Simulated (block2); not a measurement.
# CH2ClF (chlorofluoromethane) at DMRG/STO-3G, part 2 of 2

block2 0.5.4. Earlier steps stand in the parts before.

## 3. The doublet anion: a single-point energy at DMRG/STO-3G

Contents of mol.xyz:

```xyz
5
CH2ClF
F     -0.970450     0.560520     0.766500
C      0.083560     0.089320     0.058070
Cl    -0.422970    -1.232890    -0.998060
H      0.832130    -0.302600     0.745580
H      0.477720     0.885670    -0.572080
```

Contents of job.py:

```python
import numpy as np
from pyscf import cc, dft, gto, mcscf, mp, scf
from pyblock2._pyscf.ao2mo import integrals as itg
from pyblock2.driver.core import DMRGDriver, SymmetryTypes

mol = gto.M(atom="mol.xyz", basis="sto-3g", charge=-1, spin=1, verbose=3)
print("basis functions               : %d" % (mol.nao))
mf = scf.ROHF(mol)
mf.conv_tol = 1e-10
mf.max_cycle = 200
mf.kernel()
if not mf.converged:
    mf = mf.newton().run(mf.mo_coeff, mf.mo_occ)
print(f"reference energy              : {mf.e_tot:.10f}")
# single-reference ladder for comparison
ref = scf.UHF(mol).run(mf.make_rdm1(), conv_tol=1e-10)
pt = mp.MP2(ref, frozen=7).run()
mycc = cc.CCSD(ref, frozen=7)
mycc.max_cycle = 150
mycc.kernel()
print("E(MP2)                        : %.10f" % (pt.e_tot))
if mycc.converged:
    print("CCSD total energy             : %.10f" % (mycc.e_tot))
    print("CCSD(T) total energy          : %.10f" % (mycc.e_tot + mycc.ccsd_t()))
# a few density functionals on the same geometry and basis
ks = dft.UKS(mol, xc="lda,vwn5").set(conv_tol=1e-9, verbose=3).run(mf.make_rdm1())
if ks.converged:
    print("E(SVWN5)                      : %.8f" % (ks.e_tot))
ks = dft.UKS(mol, xc="blyp").set(conv_tol=1e-9, verbose=3).run(mf.make_rdm1())
if ks.converged:
    print("E(BLYP)                       : %.8f" % (ks.e_tot))
ks = dft.UKS(mol, xc="tpss").set(conv_tol=1e-9, verbose=3).run(mf.make_rdm1())
if ks.converged:
    print(f"E(TPSS)                       : {ks.e_tot:.8f}")
# rotate to MP2 natural orbitals
occ_no, mo = mcscf.addons.make_natural_orbitals(mp.MP2(mf.to_uhf(), frozen=7).run())
mf.mo_coeff = mo
ncas, n_elec, spin, ecore, h1e, g2e, orb_sym = itg.get_rhf_integrals(mf, ncore=7, ncas=14, pg_symm=False, g2e_symm=1)
dmrg = DMRGDriver(scratch="./tmp", symm_type=SymmetryTypes.SU2, stack_mem=1500 << 20, n_threads=1)
# order the orbitals along the chain
idx = dmrg.orbital_reordering(h1e, g2e, method="fiedler")
print("orbital order:", idx.tolist())
h1e = h1e[np.ix_(idx, idx)]
g2e = g2e[np.ix_(idx, idx, idx, idx)]
orb_sym = np.array(orb_sym)[idx]
dmrg.initialize_system(n_sites=ncas, n_elec=n_elec, spin=spin, orb_sym=orb_sym)
mpo = dmrg.get_qc_mpo(h1e=h1e, g2e=g2e, ecore=ecore, iprint=1)
occs = np.array([1.7] * 10 + [1.0] * 1 + [0.3] * 3)[idx]
psi = dmrg.get_random_mps(tag="GS", bond_dim=50, nroots=1, occs=occs)
bond_dims = [50] * 4 + [100] * 3 + [200] * 3
noises = [0.0001] * 4 + [0.0001] * 3 + [1e-05] * 3 + [0]
thrds = [1e-08] * 10
e = dmrg.dmrg(mpo, psi, n_sweeps=16, tol=1e-06, bond_dims=bond_dims, noises=noises, thrds=thrds, iprint=1)
ms, dws, es = dmrg.get_dmrg_results()
print("max discarded weight          : %.3e" % (dws[-1]))
print("final energy                  : %.10f" % (e))
dm1 = dmrg.get_1pdm(psi)
print("NOONs                         :", np.round(np.linalg.eigvalsh(dm1)[::-1], 5).tolist())
c_act = mf.mo_coeff[:, 7:21][:, idx]
dm_ao = c_act @ dm1 @ c_act.T + 2 * mf.mo_coeff[:, :7] @ mf.mo_coeff[:, :7].T
print("dipole moment (debye)         :", np.round(scf.hf.dip_moment(mol, dm_ao, verbose=0), 4).tolist())
print("largest bipartite entropy     : %.4f" % (max(dmrg.get_bipartite_entanglement(psi))))
csf, coef = dmrg.get_csf_coefficients(psi, cutoff=0.05, iprint=1)
print("c0^2                          : %.4f" % (np.max(np.abs(coef)) ** 2))
# exact diagonalisation in the same space
ci = mcscf.CASCI(mf, 14, (11, 10))
ci.fix_spin_(ss=0.75)
ci.fcisolver.conv_tol = 1e-10
ci.fcisolver.max_cycle = 200
ci.kernel()
print("exact diagonalisation         : %.10f" % (ci.e_tot))
```

Started as:

```
python job.py
```

The program printed:

```text
basis functions               : 21
converged SCF energy = -590.840716086861
reference energy              : -590.8407160869
converged SCF energy = -590.842268294812  <S^2> = 0.75708285  2S+1 = 2.0070704
E(UMP2) = -590.895135164807  E_corr = -0.0528668699950571
E(SCS-UMP2) = -590.901318852381  E_corr = -0.0590505575694012
E(UCCSD) = -590.9155185367765  E_corr = -0.0732502419647726
E(MP2)                        : -590.8951351648
CCSD total energy             : -590.9155185368
UCCSD(T) correction = -0.00082147604371142
CCSD(T) total energy          : -590.9163400128
converged SCF energy = -589.52325019183  <S^2> = 0.75121192  2S+1 = 2.0012116
E(SVWN5)                      : -589.52325019
converged SCF energy = -591.961450513114  <S^2> = 0.75124245  2S+1 = 2.0012421
E(BLYP)                       : -591.96145051
converged SCF energy = -592.130405267337  <S^2> = 0.75168632  2S+1 = 2.0016856
E(TPSS)                       : -592.13040527
E(UMP2) = -590.893975519884  E_corr = -0.0532594330222246
E(SCS-UMP2) = -590.900205391339  E_corr = -0.0594893044770981
orbital order: [8, 13, 12, 7, 11, 9, 10, 6, 5, 4, 3, 2, 0, 1]
integral symmetrize error =  0.0
integral cutoff error =  0.0
mpo terms =      22196

Build MPO | Nsites =    14 | Nterms =      22196 | Algorithm = FastBIP | Cutoff = 1.00e-20
 Site =     0 /    14 .. Mmpo =    14 DW = 0.00e+00 NNZ =       14 SPT = 0.0000 Tmvc = 0.001 T = 0.002
 Site =     1 /    14 .. Mmpo =    50 DW = 0.00e+00 NNZ =       56 SPT = 0.9200 Tmvc = 0.001 T = 0.003
 Site =     2 /    14 .. Mmpo =    72 DW = 0.00e+00 NNZ =      773 SPT = 0.7853 Tmvc = 0.001 T = 0.004
 Site =     3 /    14 .. Mmpo =   102 DW = 0.00e+00 NNZ =      877 SPT = 0.8806 Tmvc = 0.001 T = 0.004
 Site =     4 /    14 .. Mmpo =   140 DW = 0.00e+00 NNZ =     1298 SPT = 0.9091 Tmvc = 0.001 T = 0.005
 Site =     5 /    14 .. Mmpo =   186 DW = 0.00e+00 NNZ =     1733 SPT = 0.9334 Tmvc = 0.001 T = 0.005
 Site =     6 /    14 .. Mmpo =   240 DW = 0.00e+00 NNZ =     2143 SPT = 0.9520 Tmvc = 0.001 T = 0.005
 Site =     7 /    14 .. Mmpo =   186 DW = 0.00e+00 NNZ =     9809 SPT = 0.7803 Tmvc = 0.002 T = 0.010
 Site =     8 /    14 .. Mmpo =   140 DW = 0.00e+00 NNZ =     1729 SPT = 0.9336 Tmvc = 0.001 T = 0.003
 Site =     9 /    14 .. Mmpo =   102 DW = 0.00e+00 NNZ =     1293 SPT = 0.9095 Tmvc = 0.000 T = 0.002
 Site =    10 /    14 .. Mmpo =    72 DW = 0.00e+00 NNZ =      879 SPT = 0.8803 Tmvc = 0.000 T = 0.001
 Site =    11 /    14 .. Mmpo =    50 DW = 0.00e+00 NNZ =      509 SPT = 0.8586 Tmvc = 0.000 T = 0.001
 Site =    12 /    14 .. Mmpo =    14 DW = 0.00e+00 NNZ =      249 SPT = 0.6443 Tmvc = 0.000 T = 0.000
 Site =    13 /    14 .. Mmpo =     1 DW = 0.00e+00 NNZ =       14 SPT = 0.0000 Tmvc = 0.000 T = 0.000
Ttotal =      0.045 Tmvc-total = 0.011 MPO bond dimension =   240 MaxDW = 0.00e+00
NNZ =        21376 SIZE =       193236 SPT = 0.8894

Rank =     0 Ttotal =      0.046 MPO method = FastBipartite bond dimension =     240 NNZ =        21376 SIZE =       193236 SPT = 0.8894

Sweep =    0 | Direction =  forward | Bond dimension =   50 | Noise =  1.00e-04 | Dav threshold =  1.00e-08
Time elapsed =      0.380 | E =    -590.9160060912 | DW = 6.49818e-06

Sweep =    1 | Direction = backward | Bond dimension =   50 | Noise =  1.00e-04 | Dav threshold =  1.00e-08
Time elapsed =      0.852 | E =    -590.9163787765 | DE = -3.73e-04 | DW = 2.46595e-05

Sweep =    2 | Direction =  forward | Bond dimension =   50 | Noise =  1.00e-04 | Dav threshold =  1.00e-08
Time elapsed =      1.262 | E =    -590.9164688032 | DE = -9.00e-05 | DW = 2.58347e-05

Sweep =    3 | Direction = backward | Bond dimension =   50 | Noise =  1.00e-04 | Dav threshold =  1.00e-08
Time elapsed =      1.673 | E =    -590.9164710023 | DE = -2.20e-06 | DW = 2.61775e-05

Sweep =    4 | Direction =  forward | Bond dimension =  100 | Noise =  1.00e-04 | Dav threshold =  1.00e-08
Time elapsed =      2.468 | E =    -590.9165679279 | DE = -9.69e-05 | DW = 2.66278e-06

Sweep =    5 | Direction = backward | Bond dimension =  100 | Noise =  1.00e-04 | Dav threshold =  1.00e-08
Time elapsed =      3.547 | E =    -590.9165844979 | DE = -1.66e-05 | DW = 3.92081e-06

Sweep =    6 | Direction =  forward | Bond dimension =  100 | Noise =  1.00e-04 | Dav threshold =  1.00e-08
Time elapsed =      4.655 | E =    -590.9165879175 | DE = -3.42e-06 | DW = 4.62684e-06

Sweep =    7 | Direction = backward | Bond dimension =  200 | Noise =  1.00e-05 | Dav threshold =  1.00e-08
Time elapsed =      6.572 | E =    -590.9165988475 | DE = -1.09e-05 | DW = 8.96905e-08

Sweep =    8 | Direction =  forward | Bond dimension =  200 | Noise =  1.00e-05 | Dav threshold =  1.00e-08
Time elapsed =      9.348 | E =    -590.9166002485 | DE = -1.40e-06 | DW = 1.94281e-07

Sweep =    9 | Direction = backward | Bond dimension =  200 | Noise =  1.00e-05 | Dav threshold =  1.00e-08
Time elapsed =     12.106 | E =    -590.9166010502 | DE = -8.02e-07 | DW = 1.73921e-07

Sweep =   10 | Direction =  forward | Bond dimension =  200 | Noise =  0.00e+00 | Dav threshold =  1.00e-07
Time elapsed =     14.484 | E =    -590.9166010469 | DE = 3.32e-09 | DW = 1.44964e-07

max discarded weight          : 1.450e-07
final energy                  : -590.9166010469
NOONs                         : [1.99999, 1.99971, 1.99966, 1.99919, 1.99791, 1.99757, 1.99531, 1.98155, 1.97582, 1.97065, 1.00263, 0.03194, 0.02423, 0.02384]
dipole moment (debye)         : [2.0109, 3.6023, 2.7077]
largest bipartite entropy     : 0.1796
mps center changed (temporarily)
DTRIE T =      0.001
Number of CSF =          4 (cutoff =      0.05)
Sum of weights of included CSF =    0.970745663764818

CSF          0 200202-2222222  =    0.977479356033145
CSF          1 200220-2222222  =   -0.092114184927682
CSF          2 002202-2222222  =   -0.063872994569308
CSF          3 ++--02-2222222  =   -0.052105563941909
c0^2                          : 0.9555
CASCI E = -590.916601308014  E(CI) = -84.6698151387649  S^2 = 0.7500000
exact diagonalisation         : -590.9166013080
```

Run time: 24 s. Hardware: 1 thread of Intel Xeon 6975P-C (Granite Rapids), shared host; peak memory 0.54 GiB.

## 4. Summary of results

This closing draws on all 2 parts.

At DMRG/STO-3G, 7 core orbitals frozen:

| quantity | value |
| --- | --- |
| run 1, DMRG/STO-3G: total energy | -591.27165 Eh |
| run 1, DMRG/STO-3G: dipole moment (of the density that the program reports) | 1.86 D |
| run 1, DMRG/STO-3G: T1 diagnostic of the CCSD step | 0.007 |
| doublet anion: total energy | -590.91660 Eh |
| vertical electron affinity (to the doublet anion) | -9.661 eV |

What this shows: The anion lies 9.66 eV (932 kJ/mol) above the neutral: the electron isn't bound at this level, and such a value depends on the basis. Without diffuse functions anions come out too high. In a minimal basis such a difference can be off by several eV, whatever the method.
